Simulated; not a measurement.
System: bcc W. Method: PBE (plane waves, PAW).

A relaxed, unreconstructed slab of the (111) face has 18 atoms, two equal faces of 17.556 Å² each and an energy of -186919.1212 eV. A bulk cell of 3 atoms with the same orientation and in-plane k mesh has -31154.4740 eV. Energies are extrapolated to zero smearing.

Settings: plane-wave cutoff 500 eV, 18×18×1 k mesh (along the axes of the cell as run), Fermi–Dirac smearing 0.1 eV, scalar-relativistic PAW data made under PBE.

Worked out: γ = (E_slab − N E_bulk per atom)/2A = [-186919.1212 − 18 × (-31154.4740/3)]/(2 × 17.556) = 0.2199 eV/Å². With 16.022 J/m² per eV/Å² this is 3.52 J/m², or 3.86 eV per surface cell and face.
